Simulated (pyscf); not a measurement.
Thermochemistry of product channels of I⁻ + chloroethane (H₃C–CH₂–Cl) on the singlet surface, in eV, from CCSD(T)/def2-TZVPPD + ΔMP2(QZVPPD) energies (ideal gas, 1 atm, RRHO with modes under 100 cm⁻¹ raised to 100, one conformer, R ln 2 for chiral ones without a mode under 150 cm⁻¹). Single points on ωB97X-D3(BJ)/def2-SVPD structures (PySCF, gas phase). Correlated levels are frozen-core, on RHF or UHF. ΔMP2 is the change of the MP2 total energy from the triple- to the quadruple-zeta basis.

```csv
products,ΔE,ΔH(298 K),ΔG(600 K),ΔG(900 K)
Cl–I + H₂C⁻–CH₃,+5.01,+4.82,+4.53,___
Cl–CH₂–I + CH₃⁻,___,+4.69,+4.41,+4.26
```

Problem. Complete the blanks.

Solution. 
- Cl–I + H₂C⁻–CH₃, ΔG(900 K): +4.39
- Cl–CH₂–I + CH₃⁻, ΔE: +4.92

These are energies of the channels, which say nothing of barriers. The free ethyl anion H₂C⁻–CH₃ is unstable to loss of its electron in the gas phase, so its row describes an anion held together by the finite basis, not a lasting product. The CCSD(T) − MP2 part came from the unnamed code, without density fitting, on the same reference. The frozen core leaves the outer d or s,p core shells of the metals and heavy elements correlated in the MP2 and CC values, and def2-TZVPP describes them poorly, which can shift differences by a few kcal/mol. Elements past Kr carry the def2 core potentials, without spin-orbit coupling.
